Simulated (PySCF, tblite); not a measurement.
# C3H7F: changes of charge

Wanted: changes of charge for C3H7F (`CC(C)F`).

Computed with tblite 0.8.0 and PySCF 2.14.0 and routines of our own; the level stands in each step. Atoms count from 0.

### Step 1. The system as given

11 atoms, charge 0, multiplicity 1; geometry from: start built from the parent or by distance geometry.

### Step 2. Geometry optimisation with GFN2-xTB

What the job is given:

```
{"job": {"kind": "relax", "xc": "GFN2-xTB", "basis": "xTB"}, "charge": 0, "multiplicity": 1}
C     -1.122000    -0.470500     0.035400
C     -0.116900     0.656100    -0.021900
C      1.271300    -0.007100    -0.069700
F     -0.287800     1.444000     1.095300
H     -1.274100    -0.827600     1.095300
H     -0.836300    -1.321600    -0.582400
H     -2.104000    -0.039000    -0.284000
H     -0.295800     1.207500    -0.947300
H      1.797500    -0.033200     0.886800
H      1.063800    -1.047500    -0.428000
H      1.915300     0.444400    -0.831500
```

Started as:

```sh
> OMP_NUM_THREADS=1 python redox_run.py task.json out
```

This one command runs all jobs of the session in turn.

Standard output:

```text
step      E/eV     max force
  0    -400.38231    2.201
  1    -400.49925    0.671
  2    -400.54513    0.581
  3    -400.57794    0.618
  4    -400.61102    0.502
  5    -400.63087    0.414
  6    -400.64677    0.437
  7    -400.65721    0.286
  8    -400.66348    0.219
  9    -400.66810    0.197
 10    -400.67224    0.212
 11    -400.67591    0.170
 12    -400.67901    0.167
 13    -400.68192    0.173
 14    -400.68501    0.214
 15    -400.68786    0.193
 16    -400.69027    0.140
 17    -400.69284    0.129
 18    -400.69617    0.176
 19    -400.70031    0.219
 20    -400.70478    0.210
 21    -400.70906    0.191
 22    -400.71354    0.186
 23    -400.71963    0.242
 24    -400.72688    0.226
 25    -400.73353    0.271
 26    -400.74004    0.287
 27    -400.74615    0.293
 28    -400.75007    0.252
 29    -400.75400    0.203
 30    -400.75718    0.155
 31    -400.76113    0.171
 32    -400.76389    0.176
 33    -400.76855    0.148
 34    -400.77122    0.119
 35    -400.77257    0.112
 36    -400.77350    0.108
 37    -400.77443    0.081
 38    -400.77518    0.083
 39    -400.77578    0.068
 40    -400.77623    0.067
 41    -400.77663    0.065
 42    -400.77714    0.066
 43    -400.77766    0.057
 44    -400.77801    0.042
 45    -400.77826    0.039
 46    -400.77854    0.050
 47    -400.77896    0.065
 48    -400.77953    0.075
 49    -400.78032    0.085
 50    -400.78148    0.100
 51    -400.78327    0.112
 52    -400.78570    0.118
 53    -400.78801    0.107
 54    -400.78923    0.076
 55    -400.78968    0.068
 56    -400.78974    0.060
 57    -400.79000    0.050
 58    -400.79000    0.052
 59    -400.79014    0.015
 60    -400.79016    0.009
```

Relaxation path: (not every step is listed)

```
step  energy from step 0 (eV)  largest force (eV/Å)
   0                   0.0000                2.2011
   1                  -0.1169                0.6715
   2                  -0.1628                0.5813
   3                  -0.1956                0.6178
   4                  -0.2287                0.5017
   5                  -0.2486                0.4136
   6                  -0.2645                0.4369
   7                  -0.2749                0.2864
   8                  -0.2812                0.2192
  12                  -0.2967                0.1674
  16                  -0.3080                0.1395
  20                  -0.3225                0.2103
  24                  -0.3446                0.2256
  28                  -0.3678                0.2517
  32                  -0.3816                0.1759
  36                  -0.3912                0.1077
  40                  -0.3939                0.0666
  44                  -0.3957                0.0417
  48                  -0.3972                0.0748
  52                  -0.4034                0.1177
  55                  -0.4074                0.0683
  56                  -0.4074                0.0601
  57                  -0.4077                0.0496
  58                  -0.4077                0.0521
  59                  -0.4078                0.0154
  60                  -0.4078                0.0090
```

Distances of close pairs at the start and the end, largest changes first:

```
  bond  before (Å)  after (Å)  change (Å)
 C0–H4       1.129      1.087      -0.041
 C2–H9       1.120      1.086      -0.034
 C0–H6       1.119      1.087      -0.032
 C1–C2       1.539      1.521      -0.019
 C0–C1       1.511      1.521      +0.010
 C1–F3       1.378      1.387      +0.010
C2–H10       1.095      1.087      -0.008
 C1–H7       1.092      1.098      +0.006
```

The next job starts from the end point, and lists it.

### Step 3. Infrared spectrum with GFN2-xTB

What the job is given:

```
{"job": {"kind": "ir", "xc": "GFN2-xTB", "basis": "xTB"}, "charge": 0, "multiplicity": 1}
C     -1.197523    -0.460065     0.142381
C     -0.107926     0.548119    -0.188209
C      1.291666    -0.033836    -0.067431
F     -0.218086     1.619100     0.687008
H     -1.049062    -0.853754     1.145167
H     -1.169041    -1.279630    -0.569681
H     -2.174272     0.015446     0.097560
H     -0.265134     0.976196    -1.187488
H      1.444218    -0.427267     0.934661
H      1.420037    -0.834616    -0.789532
H      2.035971     0.735648    -0.256364
```

Standard output:

```text
mode    cm-1     km/mol
  1     168.2      0.00
  2     209.8      0.09
  3     343.5      2.23
  4     393.5      8.37
  5     473.1      3.37
  6     852.1     18.15
  7     940.5      1.85
  8     948.2     22.12
  9     967.5      1.06
 10    1138.1     73.51
 11    1149.5     18.59
 12    1173.0     24.38
 13    1307.2     18.90
 14    1307.5     18.33
 15    1395.5     13.67
 16    1406.2     11.79
 17    1471.7      0.81
 18    1480.5      3.11
 19    1483.6      0.95
 20    1495.3      7.67
 21    2901.7     49.26
 22    3042.0      3.94
 23    3047.7     44.87
 24    3048.6      9.23
 25    3050.1     19.97
 26    3053.7      3.87
 27    3058.6     46.45
ZPE 247.071  H(298)-E 263.295  G(298)-E 174.866 kJ/mol  S 296.59 J/(mol K)
```

The strongest bands and the atoms that carry them (share of the mass-weighted mode):

```
cm⁻¹  km/mol                                atoms
 948    22.1  C1 21 %, H6 16 %, H10 14 %, C0 14 %
1138    73.5   C1 32 %, H7 15 %, H9 11 %, H5 11 %
1173    24.4   C1 30 %, H8 14 %, H4 13 %, C2 11 %
1307    18.9                     H7 66 %, C1 21 %
2902    49.3                              H7 93 %
3048    44.9           H8 47 %, H4 25 %, H10 11 %
3050    20.0                    H10 66 %, H8 18 %
3059    46.5                     H9 61 %, H5 31 %
```

### Step 4. Optimising the geometry at PBE0-D3(BJ)/def2-SVP

The job, as its differences from that of step 3:

```diff
@@ -1,2 +1,2 @@
-{"job": {"kind": "ir", "xc": "GFN2-xTB", "basis": "xTB"}, "charge": 0, "multiplicity": 1}
+{"job": {"xc": "PBE0", "basis": "def2-SVP", "d3": "d3bj", "grid": 1, "kind": "geom"}, "charge": 0, "multiplicity": 1}
 C     -1.197523    -0.460065     0.142381
```

Standard output:

```text
step   0  E = -217.97754995  max force = 0.013713
step   1  E = -217.97853114  max force = 0.001704
step   2  E = -217.97854198  max force = 0.000138
optimisation converged
```

Run time: 7 s. Hardware: 1 thread of Arm Neoverse V1, shared host.

Relaxation path:

```
step  energy from step 0 (eV)  largest force component (eV/Å)
   0                   0.0000                          0.7052
   1                  -0.0267                          0.0876
   2                  -0.0270                          0.0071
```

Distances of close pairs at the start and the end, largest changes first:

```
  bond  before (Å)  after (Å)  change (Å)
 C2–H9       1.086      1.100      +0.014
 C0–H5       1.086      1.100      +0.014
 C2–H8       1.087      1.101      +0.014
 C0–H4       1.087      1.101      +0.013
C2–H10       1.087      1.100      +0.013
 C0–H6       1.087      1.100      +0.012
 C0–C1       1.521      1.512      -0.009
 C1–C2       1.521      1.511      -0.009
```

The next job starts from the end point, and lists it.

```
                         at the end point                value
  point group (found at 0.08 Å tolerance)                   Cs
rotational constants (GHz, main isotopes)  8.794, 8.122, 4.823
                        dipole moment (D)                 1.78
```

### Step 5. Harmonic vibrations (C₃H₇F): PBE0-D3(BJ)/def2-SVP

What the job is given:

```
{"job": {"xc": "PBE0", "basis": "def2-SVP", "d3": "d3bj", "grid": 2, "kind": "hessian"}, "charge": 0, "multiplicity": 1}
C     -1.199060    -0.454005     0.132968
C     -0.107160     0.548425    -0.162915
C      1.289147    -0.024092    -0.078391
F     -0.210077     1.588084     0.747210
H     -1.064917    -0.877464     1.140358
H     -1.182154    -1.278100    -0.595853
H     -2.186307     0.028372     0.089598
H     -0.268036     0.986893    -1.165258
H      1.470235    -0.439978     0.924811
H      1.428385    -0.826899    -0.817830
H      2.038515     0.757792    -0.268818
```

Standard output:

```text
coarse grid: 8688 points
cycle   1  E = -217.8964530754  dE =  1.558e-01  |g| = 5.122e-01  |ddm| = 2.999e+00
cycle   2  E = -217.8728885150  dE =  2.356e-02  |g| = 6.569e-01  |ddm| = 1.071e+00
cycle   3  E = -217.9472030910  dE = -7.431e-02  |g| = 5.977e-02  |ddm| = 6.113e-01
cycle   4  E = -217.9478661775  dE = -6.631e-04  |g| = 2.208e-02  |ddm| = 6.337e-02
cycle   5  E = -217.9479805203  dE = -1.143e-04  |g| = 2.187e-03  |ddm| = 2.193e-02
cycle   6  E = -217.9479814848  dE = -9.645e-07  |g| = 2.933e-04  |ddm| = 2.375e-03
final grid: 82832 points
cycle   7  E = -217.9785453435  dE = -1.844e-05  |g| = 7.408e-03  |ddm| = 1.818e-02
cycle   8  E = -217.9785379862  dE =  7.357e-06  |g| = 9.716e-03  |ddm| = 1.445e-02
cycle   9  E = -217.9785584159  dE = -2.043e-05  |g| = 8.482e-04  |ddm| = 7.961e-03
cycle  10  E = -217.9785585502  dE = -1.344e-07  |g| = 1.171e-04  |ddm| = 8.679e-04
cycle  11  E = -217.9785585527  dE = -2.423e-09  |g| = 1.468e-05  |ddm| = 1.016e-04
cycle  12  E = -217.9785585527  dE = -5.224e-11  |g| = 2.953e-06  |ddm| = 2.495e-05
converged SCF energy = -217.9785585527

mode    cm-1
  1     224.0
  2     266.3
  3     355.2
  4     413.7
  5     481.6
  6     848.3
  7     923.5
  8     938.8
  9     979.1
 10    1173.2
 11    1174.6
 12    1196.3
 13    1353.3
 14    1374.1
 15    1401.3
 16    1409.2
 17    1453.1
 18    1457.0
 19    1460.8
 20    1484.0
 21    3052.5
 22    3060.0
 23    3063.2
 24    3159.2
 25    3164.5
 26    3168.3
 27    3169.5
ZPE 252.442  H(298)-E 268.103  G(298)-E 181.053 kJ/mol  S 291.97 J/(mol K)
```

It took 90 s on 1 thread of Arm Neoverse V1, shared host; peak memory 1.4 GiB.

Zero-point energy 252.44 kJ/mol (xTB gave 247.07).

### Step 6. Single point (C₃H₇F): wB97X-D3(BJ)/ma-def2-TZVP

Geometry: PBE0-D3(BJ)/def2-SVP.

The job, as its differences from that of step 5:

```diff
@@ -1,2 +1,2 @@
-{"job": {"xc": "PBE0", "basis": "def2-SVP", "d3": "d3bj", "grid": 2, "kind": "hessian"}, "charge": 0, "multiplicity": 1}
+{"job": {"kind": "sp", "xc": "wB97X", "basis": "ma-def2-TZVP", "d3": "d3bj", "grid": 2}, "charge": 0, "multiplicity": 1}
 C     -1.199060    -0.454005     0.132968
```

Standard output:

```text
coarse grid: 8688 points
cycle   1  E = -218.5025897674  dE =  3.200e-01  |g| = 5.297e-01  |ddm| = 2.047e+00
cycle   2  E = -218.5050868829  dE = -2.497e-03  |g| = 5.921e-01  |ddm| = 5.725e-01
cycle   3  E = -218.5533856902  dE = -4.830e-02  |g| = 3.966e-02  |ddm| = 2.447e-01
cycle   4  E = -218.5536753899  dE = -2.897e-04  |g| = 1.675e-02  |ddm| = 3.877e-02
cycle   5  E = -218.5537382966  dE = -6.291e-05  |g| = 3.621e-03  |ddm| = 1.552e-02
cycle   6  E = -218.5537415066  dE = -3.210e-06  |g| = 4.524e-04  |ddm| = 4.160e-03
final grid: 82832 points
cycle   7  E = -218.5478658152  dE = -4.927e-05  |g| = 4.290e-03  |ddm| = 3.296e-02
cycle   8  E = -218.5478667723  dE = -9.571e-07  |g| = 3.706e-03  |ddm| = 4.303e-03
cycle   9  E = -218.5478685945  dE = -1.822e-06  |g| = 5.041e-04  |ddm| = 1.715e-03
cycle  10  E = -218.5478686292  dE = -3.465e-08  |g| = 1.975e-04  |ddm| = 4.716e-04
cycle  11  E = -218.5478686384  dE = -9.217e-09  |g| = 2.146e-05  |ddm| = 1.707e-04
converged SCF energy = -218.5478686384
```

It took 6 s on 1 thread of Arm Neoverse V1, shared host; peak memory 0.61 GiB.

### Step 7. Single point (C₃H₇F+ (doublet)): wB97X-D3(BJ)/ma-def2-TZVP

Geometry: PBE0-D3(BJ)/def2-SVP, that of another charge or spin state.

The job, as its differences from that of step 6:

```diff
@@ -1,2 +1,2 @@
-{"job": {"kind": "sp", "xc": "wB97X", "basis": "ma-def2-TZVP", "d3": "d3bj", "grid": 2}, "charge": 0, "multiplicity": 1}
+{"job": {"kind": "sp", "xc": "wB97X", "basis": "ma-def2-TZVP", "d3": "d3bj", "grid": 2}, "charge": 1, "multiplicity": 2}
 C     -1.199060    -0.454005     0.132968
```

Standard output:

```text
final grid: 82832 points
cycle   1  E = -218.1126510879  dE = -2.299e-10  |g| = 8.925e-06  |ddm| = 1.637e-05
converged SCF energy = -218.1126510879
```

Wall time 31 s (1 thread of Arm Neoverse V1, shared host); peak memory 0.71 GiB.

### Step 8. Optimising the geometry with GFN2-xTB

This step treats C3H7F+ (doublet), labelled `CC(C)[F+]` (the label fixes atoms and charge, not where charge and spin sit).

What the job is given:

```
{"job": {"kind": "relax", "xc": "GFN2-xTB", "basis": "xTB"}, "charge": 1, "multiplicity": 2}
C     -1.182800    -0.460100     0.127700
C     -0.117900     0.557100    -0.185900
C      1.306600    -0.031700    -0.075200
F     -0.212600     1.602700     0.726600
H     -1.068100    -0.881300     1.151700
H     -1.193200    -1.279800    -0.604600
H     -2.185900     0.034200     0.078600
H     -0.256600     0.995900    -1.160200
H      1.479200    -0.446800     0.923600
H      1.419000    -0.829600    -0.812500
H      2.031600     0.753800    -0.275700
```

Standard output:

```text
step      E/eV     max force
  0    -385.58957    2.880
  1    -385.71860    1.420
  2    -385.77624    0.914
  3    -385.79502    0.764
  4    -385.82565    0.333
  5    -385.83254    0.264
  6    -385.83855    0.199
  7    -385.84251    0.189
  8    -385.84937    0.239
  9    -385.85425    0.231
 10    -385.85743    0.140
 11    -385.85923    0.123
 12    -385.86096    0.108
 13    -385.86322    0.163
 14    -385.86603    0.164
 15    -385.86865    0.128
 16    -385.87019    0.111
 17    -385.87087    0.077
 18    -385.87127    0.067
 19    -385.87168    0.076
 20    -385.87227    0.087
 21    -385.87295    0.077
 22    -385.87358    0.070
 23    -385.87410    0.053
 24    -385.87464    0.064
 25    -385.87532    0.088
 26    -385.87595    0.081
 27    -385.87634    0.048
 28    -385.87658    0.042
 29    -385.87684    0.058
 30    -385.87728    0.080
 31    -385.87795    0.098
 32    -385.87877    0.098
 33    -385.87953    0.077
 34    -385.88003    0.053
 35    -385.88031    0.045
 36    -385.88047    0.025
 37    -385.88053    0.015
 38    -385.88055    0.009
```

The steps of the relaxation: (not every step is listed)

```
step  energy from step 0 (eV)  largest force (eV/Å)
   0                   0.0000                2.8797
   1                  -0.1290                1.4203
   2                  -0.1867                0.9142
   3                  -0.2055                0.7639
   4                  -0.2361                0.3330
   5                  -0.2430                0.2639
   6                  -0.2490                0.1994
   7                  -0.2529                0.1885
   8                  -0.2598                0.2393
  10                  -0.2679                0.1396
  12                  -0.2714                0.1083
  14                  -0.2765                0.1637
  16                  -0.2806                0.1111
  18                  -0.2817                0.0666
  20                  -0.2827                0.0870
  22                  -0.2840                0.0697
  24                  -0.2851                0.0645
  26                  -0.2864                0.0805
  28                  -0.2870                0.0425
  30                  -0.2877                0.0796
  32                  -0.2892                0.0979
  33                  -0.2900                0.0769
  34                  -0.2905                0.0532
  35                  -0.2907                0.0453
  36                  -0.2909                0.0255
  37                  -0.2910                0.0149
  38                  -0.2910                0.0092
```

Distances of close pairs at the start and the end, largest changes first:

```
  bond  before (Å)  after (Å)  change (Å)
 C1–H7       1.078      1.132      +0.054
 C1–C2       1.545      1.504      -0.041
 C1–F3       1.391      1.351      -0.040
 C0–H6       1.119      1.096      -0.023
 C0–H5       1.099      1.087      -0.013
 C0–H4       1.113      1.101      -0.013
C2–H10       1.088      1.096      +0.009
 C2–H9       1.092      1.087      -0.006
```

The final coordinates are the input of the step that follows.

### Step 9. Infrared spectrum with GFN2-xTB

What the job is given:

```
{"job": {"kind": "ir", "xc": "GFN2-xTB", "basis": "xTB"}, "charge": 1, "multiplicity": 2}
C     -1.246929    -0.458575     0.093858
C     -0.082092     0.486660    -0.027798
C      1.331736    -0.018370    -0.122731
F     -0.184983     1.514535     0.842334
H     -1.302440    -0.801371     1.138163
H     -1.151105    -1.301304    -0.585219
H     -2.214917     0.030228    -0.067554
H     -0.251250     0.962461    -1.040792
H      1.668036    -0.292479     0.888710
H      1.408834    -0.865133    -0.799338
H      2.044528     0.757717    -0.425680
```

Standard output:

```text
mode    cm-1     km/mol
  1     149.8      9.01
  2     201.7     13.00
  3     337.2      4.46
  4     409.5     12.53
  5     465.2      4.45
  6     780.6      8.63
  7     821.2      9.17
  8     867.1     20.40
  9     927.9      2.61
 10     943.0      2.09
 11    1049.0     32.76
 12    1058.1     64.47
 13    1137.6    427.59
 14    1182.8     96.45
 15    1247.0    391.95
 16    1285.8     28.23
 17    1293.0    221.03
 18    1338.6     26.13
 19    1384.5      1.37
 20    1397.2     51.33
 21    2496.6     84.37
 22    2875.7     62.89
 23    2883.8    126.68
 24    2944.4    331.85
 25    2959.6      1.03
 26    3064.7     10.95
 27    3070.1     10.82
ZPE 230.710  H(298)-E 247.459  G(298)-E 156.441 kJ/mol  S 305.28 J/(mol K)
```

Which atoms move in the most intense modes:

```
cm⁻¹  km/mol                                atoms
1058    64.5                              H7 75 %
1138   427.6   C1 39 %, C2 16 %, C0 16 %, H7 16 %
1183    96.5                              C1 57 %
1247   391.9   H9 19 %, H5 19 %, H4 18 %, H8 18 %
1293   221.0  H4 18 %, H10 16 %, H8 16 %, H6 16 %
2497    84.4                              H7 94 %
2884   126.7                     H4 44 %, H8 37 %
2944   331.9                    H10 46 %, H6 41 %
```

### Step 10. Relaxing the molecule at PBE0-D3(BJ)/def2-SVP

This step treats C3H7F+ (doublet), labelled `CC(C)[F+]` (the label fixes atoms and charge, not where charge and spin sit).

The job, as its differences from that of step 9:

```diff
@@ -1,2 +1,2 @@
-{"job": {"kind": "ir", "xc": "GFN2-xTB", "basis": "xTB"}, "charge": 1, "multiplicity": 2}
+{"job": {"xc": "PBE0", "basis": "def2-SVP", "d3": "d3bj", "grid": 1, "kind": "geom"}, "charge": 1, "multiplicity": 2}
 C     -1.246929    -0.458575     0.093858
```

Standard output:

```text
step   0  E = -217.57382819  max force = 0.061157
step   1  E = -217.57869986  max force = 0.008629
step   2  E = -217.57987406  max force = 0.003007
step   3  E = -217.58003496  max force = 0.002370
step   4  E = -217.58013053  max force = 0.003395
step   5  E = -217.58035620  max force = 0.006108
step   6  E = -217.58054266  max force = 0.010420
step   7  E = -217.58084087  max force = 0.007764
step   8  E = -217.58128299  max force = 0.003183
step   9  E = -217.58137380  max force = 0.002967
step  10  E = -217.58145114  max force = 0.002001
step  11  E = -217.58153390  max force = 0.000997
step  12  E = -217.58156123  max force = 0.000623
step  13  E = -217.58159325  max force = 0.000732
step  14  E = -217.58160358  max force = 0.000463
step  15  E = -217.58161305  max force = 0.000536
step  16  E = -217.58162237  max force = 0.000483
step  17  E = -217.58162999  max force = 0.000533
step  18  E = -217.58163416  max force = 0.000413
optimisation converged
```

It took 68 s on 1 thread of Arm Neoverse V1, shared host.

Along the way:

```
step  energy from step 0 (eV)  largest force component (eV/Å)
   0                   0.0000                          3.1448
   1                  -0.1326                          0.4437
   2                  -0.1645                          0.1546
   3                  -0.1689                          0.1219
   4                  -0.1715                          0.1746
   5                  -0.1776                          0.3141
   6                  -0.1827                          0.5358
   7                  -0.1908                          0.3992
   8                  -0.2029                          0.1637
   9                  -0.2053                          0.1526
  10                  -0.2074                          0.1029
  11                  -0.2097                          0.0513
  12                  -0.2104                          0.0320
  13                  -0.2113                          0.0376
  14                  -0.2116                          0.0238
  15                  -0.2118                          0.0276
  16                  -0.2121                          0.0248
  17                  -0.2123                          0.0274
  18                  -0.2124                          0.0212
```

Distances of close pairs at the start and the end, largest changes first:

```
  bond  before (Å)  after (Å)  change (Å)
 C0–C1       1.505      1.613      +0.108
 C1–F3       1.351      1.306      -0.045
 C1–C2       1.504      1.466      -0.038
 C1–H7       1.132      1.159      +0.028
 C0–H4       1.101      1.114      +0.014
C2–H10       1.096      1.109      +0.012
 C2–H9       1.087      1.097      +0.010
 C0–H5       1.087      1.096      +0.009
```

The final coordinates are the input of the step that follows.

```
                         at the end point                value
  point group (found at 0.08 Å tolerance)                   C1
rotational constants (GHz, main isotopes)  9.242, 7.625, 4.628
                                     ⟨S²⟩                0.753
```

(Part 1 of 2 ends here.)
